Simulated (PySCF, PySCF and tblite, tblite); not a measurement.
# C₄H₈O: conformers and averaged spectra, part 2 of 3

PySCF and tblite. Atoms count from 0. Earlier steps stand in the parts before.

## 11. Shieldings, conformer 2: PBE0/pcSseg-1

What the job is given:

```
{"job": {"xc": "PBE0", "basis": "pcSseg-1", "kind": "nmr", "pop": false}, "charge": 0, "multiplicity": 1}
C     -1.767949    -0.291273    -0.179196
C     -0.466360     0.482203    -0.049870
C      0.764045    -0.420310    -0.055832
C      2.049164     0.328911     0.153227
O      3.045198     0.188817    -0.503102
H     -1.797165    -0.869432    -1.116174
H     -1.892636    -1.003959     0.651876
H     -2.638044     0.382076    -0.175551
H     -0.384097     1.213008    -0.872842
H     -0.477101     1.076536     0.880911
H      0.850625    -0.998352    -0.989333
H      0.683632    -1.148978     0.774041
H      2.026302     1.061239     1.007293
```

Standard output:

```text
coarse grid: 10392 points
cycle   1  E = -231.9919941767  dE =  4.636e-01  |g| = 7.660e-01  |ddm| = 2.977e+00
cycle   2  E = -231.6297599714  dE =  3.622e-01  |g| = 1.567e+00  |ddm| = 2.048e+00
cycle   3  E = -232.1086787015  dE = -4.789e-01  |g| = 1.408e-01  |ddm| = 1.571e+00
cycle   4  E = -232.1129253215  dE = -4.247e-03  |g| = 5.918e-02  |ddm| = 1.523e-01
cycle   5  E = -232.1137337332  dE = -8.084e-04  |g| = 1.004e-02  |ddm| = 5.174e-02
cycle   6  E = -232.1137545084  dE = -2.078e-05  |g| = 3.332e-03  |ddm| = 8.401e-03
cycle   7  E = -232.1137567945  dE = -2.286e-06  |g| = 7.835e-04  |ddm| = 3.769e-03
final grid: 99016 points
cycle   8  E = -232.1543420803  dE = -1.011e-05  |g| = 1.136e-02  |ddm| = 1.941e-02
cycle   9  E = -232.1542781379  dE =  6.394e-05  |g| = 2.156e-02  |ddm| = 2.171e-02
cycle  10  E = -232.1543674661  dE = -8.933e-05  |g| = 2.063e-03  |ddm| = 1.532e-02
cycle  11  E = -232.1543683948  dE = -9.287e-07  |g| = 1.577e-04  |ddm| = 1.519e-03
cycle  12  E = -232.1543683998  dE = -5.035e-09  |g| = 7.282e-05  |ddm| = 2.345e-04
cycle  13  E = -232.1543684010  dE = -1.238e-09  |g| = 1.110e-05  |ddm| = 6.539e-05
cycle  14  E = -232.1543684011  dE = -2.643e-11  |g| = 3.032e-06  |ddm| = 1.008e-05
converged SCF energy = -232.1543684011

GIAO shielding tensors (ppm)
atom      isotropic    diamagn.    paramagn.     s11        s22        s33       span
  0 C      168.121     245.883     -77.762    157.985    161.726    184.651     26.666
  1 C      165.123     248.403     -83.280    160.545    166.284    168.540      7.995
  2 C      134.360     251.327    -116.967    111.173    126.010    165.897     54.724
  3 C      -20.371     247.893    -268.264   -116.184    -30.876     85.946    202.130
  4 O     -376.258     395.337    -771.594  -1006.086   -459.504    336.816   1342.902
  5 H       30.224      29.313       0.911     26.058     28.382     36.232     10.174
  6 H       30.338      29.388       0.950     26.595     28.215     36.203      9.608
  7 H       29.896      28.205       1.691     25.597     27.238     36.854     11.257
  8 H       30.026      31.158      -1.132     25.763     28.553     35.762      9.999
  9 H       29.564      31.332      -1.768     25.507     27.731     35.455      9.948
 10 H       29.284      31.649      -2.365     26.314     28.819     32.720      6.406
 11 H       29.326      30.970      -1.644     26.752     28.089     33.138      6.385
 12 H       21.565      27.627      -6.063     19.465     20.127     25.102      5.637
```

Run time: 7.6 s. Hardware: 1 thread of Arm Neoverse V1, shared host; peak memory 0.59 GiB.

Key values: HOMO -7.35 eV, LUMO -0.62 eV; dipole 2.97 D.

## 12. Single-point energy, conformer 2: PBE0/def2-TZVP

The job, as its differences from that of step 11:

```diff
@@ -1,2 +1,2 @@
-{"job": {"xc": "PBE0", "basis": "pcSseg-1", "kind": "nmr", "pop": false}, "charge": 0, "multiplicity": 1}
+{"job": {"xc": "PBE0", "basis": "def2-TZVP", "kind": "sp"}, "charge": 0, "multiplicity": 1}
 C     -1.767949    -0.291273    -0.179196
```

Standard output:

```text
coarse grid: 10392 points
cycle   1  E = -232.1521836412  dE =  4.558e-01  |g| = 7.828e-01  |ddm| = 2.472e+00
cycle   2  E = -231.7600075579  dE =  3.922e-01  |g| = 1.626e+00  |ddm| = 4.101e+00
cycle   3  E = -232.2723242058  dE = -5.123e-01  |g| = 1.518e-01  |ddm| = 3.418e+00
cycle   4  E = -232.2771105461  dE = -4.786e-03  |g| = 6.527e-02  |ddm| = 1.445e-01
cycle   5  E = -232.2780864909  dE = -9.759e-04  |g| = 1.093e-02  |ddm| = 5.018e-02
cycle   6  E = -232.2781114571  dE = -2.497e-05  |g| = 3.560e-03  |ddm| = 8.125e-03
cycle   7  E = -232.2781141088  dE = -2.652e-06  |g| = 8.267e-04  |ddm| = 6.897e-03
final grid: 99016 points
cycle   8  E = -232.2681964695  dE = -3.810e-05  |g| = 1.100e-02  |ddm| = 5.139e-02
cycle   9  E = -232.2681381191  dE =  5.835e-05  |g| = 2.069e-02  |ddm| = 2.052e-02
cycle  10  E = -232.2682194880  dE = -8.137e-05  |g| = 2.208e-03  |ddm| = 1.697e-02
cycle  11  E = -232.2682204926  dE = -1.005e-06  |g| = 2.415e-04  |ddm| = 2.399e-03
cycle  12  E = -232.2682205058  dE = -1.321e-08  |g| = 9.184e-05  |ddm| = 2.662e-04
cycle  13  E = -232.2682205077  dE = -1.970e-09  |g| = 1.693e-05  |ddm| = 1.142e-04
cycle  14  E = -232.2682205078  dE = -6.520e-11  |g| = 3.346e-06  |ddm| = 1.499e-05
converged SCF energy = -232.2682205078
```

Run time: 7.3 s. Hardware: 1 thread of Arm Neoverse V1, shared host; peak memory 0.87 GiB.

This run: HOMO -7.36 eV, LUMO -0.67 eV; dipole 2.99 D.

## 13. Shieldings, conformer 3: PBE0/pcSseg-1

What the job is given:

```
{"job": {"xc": "PBE0", "basis": "pcSseg-1", "kind": "nmr", "pop": false}, "charge": 0, "multiplicity": 1}
C     -1.770354     0.315451     0.060812
C     -0.287808     0.619020    -0.075687
C      0.575380    -0.628946    -0.103666
C      2.049292    -0.364657    -0.215158
O      2.546838     0.728069    -0.270635
H     -1.984770    -0.236217     0.990607
H     -2.368696     1.238663     0.078776
H     -2.135745    -0.299943    -0.777395
H     -0.098135     1.202109    -0.991591
H      0.049449     1.264310     0.751707
H      0.299392    -1.300261    -0.939752
H      0.426737    -1.248602     0.802043
H      2.690855    -1.285096    -0.241246
```

Standard output:

```text
coarse grid: 10392 points
cycle   1  E = -231.9908866542  dE =  4.742e-01  |g| = 7.728e-01  |ddm| = 2.990e+00
cycle   2  E = -231.6072620665  dE =  3.836e-01  |g| = 1.598e+00  |ddm| = 2.348e+00
cycle   3  E = -232.1110756036  dE = -5.038e-01  |g| = 1.361e-01  |ddm| = 1.832e+00
cycle   4  E = -232.1149061208  dE = -3.831e-03  |g| = 6.113e-02  |ddm| = 1.523e-01
cycle   5  E = -232.1157714017  dE = -8.653e-04  |g| = 9.245e-03  |ddm| = 5.415e-02
cycle   6  E = -232.1157884334  dE = -1.703e-05  |g| = 3.263e-03  |ddm| = 7.811e-03
cycle   7  E = -232.1157906661  dE = -2.233e-06  |g| = 7.682e-04  |ddm| = 3.871e-03
final grid: 99016 points
cycle   8  E = -232.1566381930  dE = -1.081e-05  |g| = 1.175e-02  |ddm| = 2.272e-02
cycle   9  E = -232.1565715391  dE =  6.665e-05  |g| = 2.218e-02  |ddm| = 2.472e-02
cycle  10  E = -232.1566649774  dE = -9.344e-05  |g| = 2.119e-03  |ddm| = 1.730e-02
cycle  11  E = -232.1566659814  dE = -1.004e-06  |g| = 1.385e-04  |ddm| = 1.676e-03
cycle  12  E = -232.1566659852  dE = -3.759e-09  |g| = 6.969e-05  |ddm| = 2.531e-04
cycle  13  E = -232.1566659863  dE = -1.159e-09  |g| = 9.728e-06  |ddm| = 6.405e-05
cycle  14  E = -232.1566659863  dE = -2.035e-11  |g| = 2.176e-06  |ddm| = 1.018e-05
converged SCF energy = -232.1566659863

GIAO shielding tensors (ppm)
atom      isotropic    diamagn.    paramagn.     s11        s22        s33       span
  0 C      169.395     246.163     -76.769    159.857    162.881    185.445     25.588
  1 C      167.374     247.190     -79.817    165.048    165.733    171.340      6.293
  2 C      133.323     253.699    -120.375    101.482    122.208    176.280     74.797
  3 C      -19.556     245.804    -265.360   -119.848    -31.683     92.864    212.711
  4 O     -361.328     400.691    -762.019   -998.541   -462.396    376.954   1375.495
  5 H       30.498      29.609       0.888     26.601     28.380     36.512      9.911
  6 H       29.976      28.351       1.625     25.352     27.551     37.025     11.674
  7 H       30.484      29.488       0.997     26.575     28.377     36.502      9.928
  8 H       29.836      31.366      -1.530     25.129     28.883     35.496     10.367
  9 H       29.785      31.502      -1.717     25.009     28.902     35.443     10.434
 10 H       29.062      31.539      -2.476     26.189     27.986     33.011      6.822
 11 H       29.098      31.706      -2.608     26.261     28.014     33.019      6.758
 12 H       21.371      26.107      -4.736     19.463     19.572     25.079      5.616
```

Wall time 7.7 s (1 thread of Arm Neoverse V1, shared host); peak memory 0.6 GiB.

Key values: HOMO -7.40 eV, LUMO -0.51 eV; dipole 2.65 D.

## 14. Single-point energy, conformer 3: PBE0/def2-TZVP

The job, as its differences from that of step 13:

```diff
@@ -1,2 +1,2 @@
-{"job": {"xc": "PBE0", "basis": "pcSseg-1", "kind": "nmr", "pop": false}, "charge": 0, "multiplicity": 1}
+{"job": {"xc": "PBE0", "basis": "def2-TZVP", "kind": "sp"}, "charge": 0, "multiplicity": 1}
 C     -1.770354     0.315451     0.060812
```

Standard output:

```text
coarse grid: 10392 points
cycle   1  E = -232.1500304637  dE =  4.675e-01  |g| = 7.916e-01  |ddm| = 2.485e+00
cycle   2  E = -231.7304013796  dE =  4.196e-01  |g| = 1.665e+00  |ddm| = 5.299e+00
cycle   3  E = -232.2744608640  dE = -5.441e-01  |g| = 1.465e-01  |ddm| = 4.598e+00
cycle   4  E = -232.2787195495  dE = -4.259e-03  |g| = 6.834e-02  |ddm| = 1.415e-01
cycle   5  E = -232.2797884310  dE = -1.069e-03  |g| = 1.020e-02  |ddm| = 5.525e-02
cycle   6  E = -232.2798095694  dE = -2.114e-05  |g| = 3.565e-03  |ddm| = 8.813e-03
cycle   7  E = -232.2798122581  dE = -2.689e-06  |g| = 8.394e-04  |ddm| = 6.822e-03
final grid: 99016 points
cycle   8  E = -232.2696320396  dE = -4.214e-05  |g| = 1.111e-02  |ddm| = 5.688e-02
cycle   9  E = -232.2695745761  dE =  5.746e-05  |g| = 2.072e-02  |ddm| = 2.530e-02
cycle  10  E = -232.2696553330  dE = -8.076e-05  |g| = 2.240e-03  |ddm| = 1.986e-02
cycle  11  E = -232.2696563909  dE = -1.058e-06  |g| = 2.242e-04  |ddm| = 2.560e-03
cycle  12  E = -232.2696564021  dE = -1.114e-08  |g| = 8.822e-05  |ddm| = 3.020e-04
cycle  13  E = -232.2696564039  dE = -1.837e-09  |g| = 1.542e-05  |ddm| = 1.023e-04
cycle  14  E = -232.2696564039  dE = -5.218e-11  |g| = 2.447e-06  |ddm| = 1.505e-05
converged SCF energy = -232.2696564039
```

It took 7.4 s on 1 thread of Arm Neoverse V1, shared host; peak memory 0.85 GiB.

This run: HOMO -7.40 eV, LUMO -0.57 eV; dipole 2.63 D.

## 15. Shieldings, conformer 4: PBE0/pcSseg-1

What the job is given:

```
{"job": {"xc": "PBE0", "basis": "pcSseg-1", "kind": "nmr", "pop": false}, "charge": 0, "multiplicity": 1}
C      1.460369    -0.548510     0.209211
C      0.607473     0.642377    -0.202921
C     -0.831180     0.559781     0.282247
C     -1.671228    -0.490959    -0.387888
O     -1.302494    -1.206638    -1.280965
H      2.497195    -0.433683    -0.140711
H      1.491088    -0.658472     1.305599
H      1.064410    -1.481387    -0.216973
H      1.055149     1.573468     0.181496
H      0.602760     0.729729    -1.301888
H     -1.366915     1.516784     0.134849
H     -0.888380     0.379700     1.372751
H     -2.721317    -0.565509     0.003003
```

Standard output:

```text
coarse grid: 10392 points
cycle   1  E = -231.9907392038  dE =  4.706e-01  |g| = 7.731e-01  |ddm| = 2.976e+00
cycle   2  E = -231.6003307211  dE =  3.904e-01  |g| = 1.606e+00  |ddm| = 2.293e+00
cycle   3  E = -232.1111080701  dE = -5.108e-01  |g| = 1.370e-01  |ddm| = 1.798e+00
cycle   4  E = -232.1149292302  dE = -3.821e-03  |g| = 6.299e-02  |ddm| = 1.505e-01
cycle   5  E = -232.1158431457  dE = -9.139e-04  |g| = 8.700e-03  |ddm| = 5.284e-02
cycle   6  E = -232.1158582287  dE = -1.508e-05  |g| = 2.860e-03  |ddm| = 7.960e-03
cycle   7  E = -232.1158598599  dE = -1.631e-06  |g| = 8.450e-04  |ddm| = 3.129e-03
final grid: 99016 points
cycle   8  E = -232.1563477472  dE = -1.087e-05  |g| = 1.189e-02  |ddm| = 2.010e-02
cycle   9  E = -232.1562806477  dE =  6.710e-05  |g| = 2.230e-02  |ddm| = 2.406e-02
cycle  10  E = -232.1563753812  dE = -9.473e-05  |g| = 2.246e-03  |ddm| = 1.674e-02
cycle  11  E = -232.1563765085  dE = -1.127e-06  |g| = 1.206e-04  |ddm| = 1.750e-03
cycle  12  E = -232.1563765114  dE = -2.945e-09  |g| = 5.084e-05  |ddm| = 1.739e-04
cycle  13  E = -232.1563765120  dE = -5.687e-10  |g| = 1.473e-05  |ddm| = 5.332e-05
converged SCF energy = -232.1563765120

GIAO shielding tensors (ppm)
atom      isotropic    diamagn.    paramagn.     s11        s22        s33       span
  0 C      169.645     247.524     -77.880    154.687    168.701    185.547     30.860
  1 C      167.100     246.556     -79.456    158.785    167.338    175.175     16.390
  2 C      135.625     253.828    -118.204    103.166    134.910    168.798     65.632
  3 C      -20.129     247.068    -267.197   -119.679    -33.123     92.414    212.093
  4 O     -358.407     401.927    -760.333   -993.134   -460.875    378.789   1371.923
  5 H       30.229      28.794       1.435     26.030     27.402     37.255     11.225
  6 H       30.798      30.087       0.711     26.757     28.837     36.801     10.044
  7 H       29.765      30.301      -0.537     24.903     29.293     35.097     10.194
  8 H       30.178      30.413      -0.235     24.860     28.929     36.746     11.886
  9 H       29.412      30.838      -1.426     25.912     27.525     34.799      8.886
 10 H       28.842      30.422      -1.580     25.272     27.347     33.907      8.636
 11 H       29.115      31.540      -2.426     25.975     28.491     32.878      6.902
 12 H       21.402      26.670      -5.268     19.516     19.682     25.007      5.491
```

It took 7.5 s on 1 thread of Arm Neoverse V1, shared host; peak memory 0.61 GiB.

Key values: HOMO -7.39 eV, LUMO -0.55 eV; dipole 2.62 D.

## 16. Single-point energy, conformer 4: PBE0/def2-TZVP

The job, as its differences from that of step 15:

```diff
@@ -1,2 +1,2 @@
-{"job": {"xc": "PBE0", "basis": "pcSseg-1", "kind": "nmr", "pop": false}, "charge": 0, "multiplicity": 1}
+{"job": {"xc": "PBE0", "basis": "def2-TZVP", "kind": "sp"}, "charge": 0, "multiplicity": 1}
 C      1.460369    -0.548510     0.209211
```

Standard output:

```text
coarse grid: 10392 points
cycle   1  E = -232.1483520960  dE =  4.645e-01  |g| = 7.924e-01  |ddm| = 2.505e+00
cycle   2  E = -231.7207204880  dE =  4.276e-01  |g| = 1.674e+00  |ddm| = 5.035e+00
cycle   3  E = -232.2731061053  dE = -5.524e-01  |g| = 1.468e-01  |ddm| = 4.409e+00
cycle   4  E = -232.2772863841  dE = -4.180e-03  |g| = 7.081e-02  |ddm| = 1.466e-01
cycle   5  E = -232.2784270488  dE = -1.141e-03  |g| = 9.962e-03  |ddm| = 5.951e-02
cycle   6  E = -232.2784478761  dE = -2.083e-05  |g| = 3.059e-03  |ddm| = 1.160e-02
cycle   7  E = -232.2784497044  dE = -1.828e-06  |g| = 9.589e-04  |ddm| = 4.988e-03
final grid: 99016 points
cycle   8  E = -232.2690644881  dE = -4.216e-05  |g| = 1.135e-02  |ddm| = 5.177e-02
cycle   9  E = -232.2690049826  dE =  5.951e-05  |g| = 2.112e-02  |ddm| = 2.511e-02
cycle  10  E = -232.2690890568  dE = -8.407e-05  |g| = 2.335e-03  |ddm| = 1.950e-02
cycle  11  E = -232.2690902094  dE = -1.153e-06  |g| = 2.275e-04  |ddm| = 2.379e-03
cycle  12  E = -232.2690902214  dE = -1.199e-08  |g| = 6.672e-05  |ddm| = 2.468e-04
cycle  13  E = -232.2690902224  dE = -9.684e-10  |g| = 2.028e-05  |ddm| = 7.063e-05
converged SCF energy = -232.2690902224
```

It took 7.2 s on 1 thread of Arm Neoverse V1, shared host; peak memory 0.87 GiB.

Key values: HOMO -7.39 eV, LUMO -0.61 eV; dipole 2.61 D.

## 17. Shieldings, conformer 5: PBE0/pcSseg-1

What the job is given:

```
{"job": {"xc": "PBE0", "basis": "pcSseg-1", "kind": "nmr", "pop": false}, "charge": 0, "multiplicity": 1}
C     -1.457166     0.562067     0.054983
C     -0.572556    -0.627273    -0.293251
C      0.815080    -0.608338     0.357555
C      1.706524     0.491017    -0.149274
O      2.782809     0.316395    -0.656039
H     -1.037337     1.516087    -0.299956
H     -2.453159     0.457209    -0.401062
H     -1.598691     0.648402     1.144873
H     -1.076872    -1.556985     0.016472
H     -0.455990    -0.703668    -1.388094
H      1.344077    -1.559434     0.194380
H      0.700928    -0.466911     1.448955
H      1.302353     1.531435    -0.029541
```

Standard output:

```text
coarse grid: 10392 points
cycle   1  E = -231.9907033390  dE =  4.546e-01  |g| = 7.628e-01  |ddm| = 2.964e+00
cycle   2  E = -231.6380304584  dE =  3.527e-01  |g| = 1.549e+00  |ddm| = 1.929e+00
cycle   3  E = -232.1061401618  dE = -4.681e-01  |g| = 1.447e-01  |ddm| = 1.470e+00
cycle   4  E = -232.1106616327  dE = -4.521e-03  |g| = 5.839e-02  |ddm| = 1.504e-01
cycle   5  E = -232.1114524646  dE = -7.908e-04  |g| = 8.867e-03  |ddm| = 4.764e-02
cycle   6  E = -232.1114673947  dE = -1.493e-05  |g| = 3.392e-03  |ddm| = 7.001e-03
cycle   7  E = -232.1114698263  dE = -2.432e-06  |g| = 7.798e-04  |ddm| = 3.429e-03
final grid: 99016 points
cycle   8  E = -232.1524248873  dE = -8.701e-06  |g| = 1.214e-02  |ddm| = 1.967e-02
cycle   9  E = -232.1523492733  dE =  7.561e-05  |g| = 2.332e-02  |ddm| = 2.256e-02
cycle  10  E = -232.1524539158  dE = -1.046e-04  |g| = 2.092e-03  |ddm| = 1.564e-02
cycle  11  E = -232.1524548747  dE = -9.589e-07  |g| = 1.604e-04  |ddm| = 1.509e-03
cycle  12  E = -232.1524548802  dE = -5.576e-09  |g| = 6.018e-05  |ddm| = 2.167e-04
cycle  13  E = -232.1524548811  dE = -8.098e-10  |g| = 1.551e-05  |ddm| = 5.759e-05
converged SCF energy = -232.1524548811

GIAO shielding tensors (ppm)
atom      isotropic    diamagn.    paramagn.     s11        s22        s33       span
  0 C      169.460     247.478     -78.018    155.323    170.368    182.690     27.367
  1 C      163.062     246.763     -83.701    154.128    163.610    171.448     17.320
  2 C      136.489     250.627    -114.139    123.399    129.536    156.532     33.133
  3 C      -20.822     249.364    -270.186   -120.455    -41.322     99.311    219.766
  4 O     -390.002     395.509    -785.511  -1050.950   -465.949    346.893   1397.843
  5 H       29.751      30.107      -0.356     25.512     27.985     35.756     10.243
  6 H       29.978      28.501       1.477     25.668     27.462     36.805     11.137
  7 H       30.156      29.721       0.434     26.489     28.219     35.759      9.271
  8 H       29.647      30.205      -0.558     24.452     28.779     35.710     11.258
  9 H       29.735      30.644      -0.909     25.198     28.805     35.202     10.004
 10 H       29.140      30.486      -1.346     26.051     27.752     33.617      7.566
 11 H       29.238      30.470      -1.232     26.362     28.492     32.859      6.497
 12 H       21.206      28.948      -7.742     18.582     20.149     24.889      6.307
```

Wall time 7.6 s (1 thread of Arm Neoverse V1, shared host); peak memory 0.63 GiB.

This run: HOMO -7.28 eV, LUMO -0.67 eV; dipole 3.00 D.

## 18. Single-point energy, conformer 5: PBE0/def2-TZVP

The job, as its differences from that of step 17:

```diff
@@ -1,2 +1,2 @@
-{"job": {"xc": "PBE0", "basis": "pcSseg-1", "kind": "nmr", "pop": false}, "charge": 0, "multiplicity": 1}
+{"job": {"xc": "PBE0", "basis": "def2-TZVP", "kind": "sp"}, "charge": 0, "multiplicity": 1}
 C     -1.457166     0.562067     0.054983
```

Standard output:

```text
coarse grid: 10392 points
cycle   1  E = -232.1504997252  dE =  4.469e-01  |g| = 7.797e-01  |ddm| = 2.478e+00
cycle   2  E = -231.7688362729  dE =  3.817e-01  |g| = 1.608e+00  |ddm| = 3.874e+00
cycle   3  E = -232.2693487090  dE = -5.005e-01  |g| = 1.564e-01  |ddm| = 3.235e+00
cycle   4  E = -232.2744770138  dE = -5.128e-03  |g| = 6.452e-02  |ddm| = 1.458e-01
cycle   5  E = -232.2754394809  dE = -9.625e-04  |g| = 9.308e-03  |ddm| = 4.859e-02
cycle   6  E = -232.2754556938  dE = -1.621e-05  |g| = 3.627e-03  |ddm| = 6.716e-03
cycle   7  E = -232.2754585127  dE = -2.819e-06  |g| = 8.182e-04  |ddm| = 5.724e-03
final grid: 99016 points
cycle   8  E = -232.2662093730  dE = -4.050e-05  |g| = 1.141e-02  |ddm| = 5.013e-02
cycle   9  E = -232.2661448281  dE =  6.454e-05  |g| = 2.166e-02  |ddm| = 2.152e-02
cycle  10  E = -232.2662342615  dE = -8.943e-05  |g| = 2.229e-03  |ddm| = 1.710e-02
cycle  11  E = -232.2662352805  dE = -1.019e-06  |g| = 2.597e-04  |ddm| = 2.285e-03
cycle  12  E = -232.2662352965  dE = -1.600e-08  |g| = 7.825e-05  |ddm| = 2.694e-04
cycle  13  E = -232.2662352979  dE = -1.380e-09  |g| = 2.128e-05  |ddm| = 8.772e-05
cycle  14  E = -232.2662352980  dE = -9.982e-11  |g| = 4.219e-06  |ddm| = 1.963e-05
converged SCF energy = -232.2662352980
```

It took 7.4 s on 1 thread of Arm Neoverse V1, shared host; peak memory 0.88 GiB.

In short: HOMO -7.30 eV, LUMO -0.72 eV; dipole 3.01 D.

[end of part 2 of 3]
